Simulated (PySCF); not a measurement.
CH$_{4}$, charge -1, doublet, at the geometry of the source list (a state made from the parent by changing its charge; the spin is typed, not shown lowest) (in this run its highest filled SCF level lies above zero, so its values depend strongly on the basis, on diffuse functions most of all); MP2/pcseg-1 run with PySCF.

Starting point, a job that works:

Here is a job for PySCF.
```python
from pyscf import gto, scf, mp

mol = gto.Mole()
mol.atom = '''
C 
H  1 1.081399
H  1 1.081366 2 109.476304
H  1 1.081328 3 109.469059 2 -119.998803
H  1 1.081356 4 109.473244 3 119.996670
'''
mol.basis = 'pcseg-1'
mol.charge = -1
mol.spin = 1
mol.verbose = 4
mol.build()

mf = scf.UHF(mol)
mf.kernel()

pt = mp.MP2(mf)
pt.kernel()
print('E(MP2) = %.10f' % pt.e_tot)
```

It converges to -40.20163 Eh.

Edit:
```diff
 H  1 1.081399
-H  1 1.081366 2 109.476304
+H  5 1.081366 2 109.476304
 H  1 1.081328 3 109.469059 2 -119.998803
```

Task: Predict the outcome of the edited job.

Result: Row 3 of the Z-matrix refers to an atom that comes later. The program stops before any SCF cycle: `IndexError: list index out of range`.

Edit:
```diff
 mol.spin = 1
+mol.max_memory = 4
 mol.build()
```

Task: What does the program do after this edit?

Result: max_memory was typed in GB, but PySCF reads MB. The program accepts it and gives the same energy as the correct input, -40.20163 Eh, so here the slip does no harm.

Edit:
```diff
 mol.basis = 'pcseg-1'
-mol.charge = -1
+mol.charge = 0
 mol.spin = 1
```

Task: Predict the outcome of the edited job.

Result: The charge was typed as 0. The program stops before any SCF cycle: `RuntimeError: Electron number 10 and spin 1 are not consistent`.

Edit:
```diff
 mol.charge = -1
-mol.spin = 1
+mol.spin = 3
 mol.build()
```

Task: What happens when this is run?

Result: The spin was typed as 3, another state of the same parity. The run doesn't converge: `SCF not converged.`.
